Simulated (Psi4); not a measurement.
# BLYP/def2-TZVP run of C2H2S (ethenethione)

What is the energy change on altering one bond length of C2H2S (ethenethione) at BLYP/def2-TZVP? 

The results are computed with Psi4 1.11.

1 further run of the same task is left out (set aside as unsound or not needed).

**1. Starting point**

C2H2S has 5 atoms, charge 0, and is taken as a singlet. SMILES: `C=C=S`. Geometry: relaxed at PBE0-D4/def2-TZVP.

Bond lengths: C1–C2 1.303 Å, C2–S3 1.551 Å, C1–H4 1.084 Å, C1–H5 1.084 Å. Angles: C1–C2–S3 180.0°, C2–C1–H4 120.5°, C2–C1–H5 120.5°, H4–C1–H5 118.9°.

**2. A single-point energy at BLYP/def2-TZVP**

File input.in:

```
memory 2200 mb

molecule {
  C      0.548210    -0.249340     0.104130
  C     -0.620590     0.282310    -0.117960
  S     -2.011740     0.915010    -0.382210
  H      1.399960     0.016540    -0.510810
  H      0.684170    -0.964520     0.906870
  symmetry c1
  no_reorient
  no_com
}

set {
  basis                def2-TZVP
  reference            rks
  puream               true
  e_convergence        1e-09
  d_convergence        1e-08
  scf_type             pk
  dft_radial_points    99
  dft_spherical_points 590
}

result, w = energy("blyp", return_wfn=True)
print_variables()
```

Started as:

```
$ psi4 -i input.in -o input.out -n 1
```

input.out:

```text
[...]
  Running in c1 symmetry.
[...]
  Nuclear repulsion =   79.173432669101587
[...]
  Multiplicity = 1
[...]
  Nalpha       = 15
  Nbeta        = 15
[...]
    Number of basis functions: 111
[...]
   @RKS iter   1:  -474.72807263177248    4.67441e-01   1.16359e-02 DIIS/ADIIS
[...]
   @RKS iter  12:  -475.57351420012708   -3.83693e-11   3.88397e-09 DIIS
[...]
    Orbital Energies [Eh]
    ---------------------
    Doubly Occupied:
       1A    -88.121786     2A     -9.981533     3A     -9.915602
       4A     -7.685049     5A     -5.712405     6A     -5.711955
       7A     -5.705400     8A     -0.751163     9A     -0.664206
      10A     -0.467729    11A     -0.414589    12A     -0.387363
      13A     -0.316991    14A     -0.285840    15A     -0.197508
[...]
  @RKS Final Energy:  -475.57351420012708
   => Energetics <=
    Nuclear Repulsion Energy =             79.1734326691015866
    One-Electron Energy =                -810.2677412260941310
    Two-Electron Energy =                 292.7324043921458951
    DFT Exchange-Correlation Energy =     -37.2116100352803585
    Empirical Dispersion Energy =           0.0000000000000000
    VV10 Nonlocal Energy =                  0.0000000000000000
    Total Energy =                       -475.5735142001270788
[...]
 Multipole Moments:
 ------------------------------------------------------------------------------------
     Multipole            Electronic (a.u.)      Nuclear  (a.u.)        Total (a.u.)
 ------------------------------------------------------------------------------------
 L = 1.  Multiply by 2.5417464519 to convert [e a0] to [Debye]
 Dipole X            :         58.0324964          -57.7084375            0.3240589
 Dipole Y            :        -26.3956901           26.2482959           -0.1473942
 Dipole Z            :         11.0263184          -10.9647201            0.0615983
 Magnitude           :                                                    0.3612943
[...]
```

Run time: 11 s. Hardware: 1 thread of Intel Xeon 6975P-C (Granite Rapids), shared host; peak memory 0.91 GiB.

**3. The distorted shape at the same level**

File calc.py:

```python
import psi4

psi4.set_memory(2200000000)
psi4.set_num_threads(1)
psi4.set_output_file('run.log', False)

molecule = psi4.geometry("""
0 1
C      0.90750696     0.20454018    -0.56167763
C     -1.30120494     1.20921307    -0.98136690
S     -3.93009744     2.40484279    -1.48072703
H      2.51708118     0.70698056    -1.72374581
H      1.29289392    -1.82267864     1.71373593
units bohr
symmetry c1
no_reorient
no_com
""")

psi4.set_options({
    'reference': 'rks',
    'puream': True,
    'e_convergence': 1e-09,
    'd_convergence': 1e-08,
    'scf_type': 'pk',
    'dft_radial_points': 99,
    'dft_spherical_points': 590,
})

result, w = psi4.energy("blyp/def2-TZVP", return_wfn=True)
psi4.oeprop(w, "QUADRUPOLE", "DIPOLE", "WIBERG_LOWDIN_INDICES", title="BLYP")
print('E =', round(result, 9))
```

Started as:

```
$ python calc.py
```

run.log:

```text
[...]
  Running in c1 symmetry.
[...]
  Nuclear repulsion =   77.606866990716384
[...]
  Multiplicity = 1
[...]
  Nalpha       = 15
  Nbeta        = 15
[...]
    Number of basis functions: 111
[...]
   @RKS iter   1:  -474.69950003258566    3.92631e-01   1.12335e-02 DIIS/ADIIS
[...]
   @RKS iter  13:  -475.50200081027435   -7.61702e-11   9.53345e-09 DIIS
[...]
    Orbital Energies [Eh]
    ---------------------
    Doubly Occupied:
       1A    -88.124582     2A     -9.981000     3A     -9.949174
       4A     -7.687746     5A     -5.715163     6A     -5.714778
       7A     -5.707933     8A     -0.750941     9A     -0.656738
      10A     -0.456292    11A     -0.393254    12A     -0.356528
      13A     -0.317682    14A     -0.280074    15A     -0.198319
[...]
  @RKS Final Energy:  -475.50200081027435
   => Energetics <=
    Nuclear Repulsion Energy =             77.6068669907163837
    One-Electron Energy =                -807.1374830448122566
    Two-Electron Energy =                 291.1120696195405912
    DFT Exchange-Correlation Energy =     -37.0834543757190929
    Empirical Dispersion Energy =           0.0000000000000000
    VV10 Nonlocal Energy =                  0.0000000000000000
    Total Energy =                       -475.5020008102743532
[...]
 Multipole Moments:
 ------------------------------------------------------------------------------------
     Multipole            Electronic (a.u.)      Nuclear  (a.u.)        Total (a.u.)
 ------------------------------------------------------------------------------------
 L = 1.  Multiply by 2.5417464519 to convert [e a0] to [Debye]
 Dipole X            :         61.7301281          -61.4337718            0.2963563
 Dipole Y            :        -45.9742900           45.8443061           -0.1299840
 Dipole Z            :         33.0105285          -32.9599095            0.0506190
 Magnitude           :                                                    0.3275441
 L = 2.  Multiply by 1.3450342976 to convert [e a0^2] to [Debye ang]
 Quadrupole XX       :       -288.4043787          270.2381456          -18.1662330
 Quadrupole XY       :        159.9747078         -160.1241409           -0.1494331
[...]
```

The script printed:

```text
E = -475.50200081
```

Run time: 11 s. Hardware: 1 thread of Intel Xeon 6975P-C (Granite Rapids), shared host; peak memory 0.9 GiB.

**4. Summary of results**

At BLYP/def2-TZVP:

```
                                                         quantity          value
                                        first shape: total energy  -475.57351 Eh
                                       first shape: dipole moment         0.92 D
                                         first shape: HOMO energy       -5.37 eV
                                         first shape: LUMO energy       -2.93 eV
                                       first shape: HOMO–LUMO gap        2.44 eV
                                    distorted shape: total energy  -475.50200 Eh
                                   distorted shape: dipole moment         0.83 D
                                     distorted shape: HOMO energy       -5.40 eV
                                     distorted shape: LUMO energy       -3.60 eV
                                   distorted shape: HOMO–LUMO gap        1.79 eV
energy change with the C1–H5 bond stretched from 1.084 to 1.625 Å       1.946 eV
```

What this shows: One bond (distorted shape) is far stretched, which a spin-restricted single reference describes badly; a broken-symmetry solution may lie lower. With the C1–H5 bond stretched from 1.084 to 1.625 Å the energy rises by 1.95 eV (45 kcal/mol). The first shape isn't relaxed at this level, so the change isn't measured from a minimum. A restricted reference can't describe the breaking bond well at this length.
